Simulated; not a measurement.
C2H3Cl, SMILES `C[C]Cl` (charge 0, multiplicity 3).

Cartesian coordinates (Å):
```xyz
6

C     -0.5124     0.0374    -0.0432
C      0.8078    -0.5835    -0.2321
Cl     2.3101    -0.0403     0.2681
H     -1.2786    -0.5917    -0.4998
H     -0.7601     0.1502     1.0203
H     -0.5669     1.0279    -0.5133
```
Charge 0, spin multiplicity 3.

Question: Give the CASSCF energy and the corrected energy for frozen-core SC-NEVPT2@CASSCF(2e,2o)/cc-pVTZ // B3LYP-D3(BJ)/def2-TZVP.

Answer: 
* **CASSCF energy**: -536.9285 Ha (equal to the ROHF energy, since a triplet in (2e,2o) is a single configuration)
* **corrected energy**: -537.4035 Ha
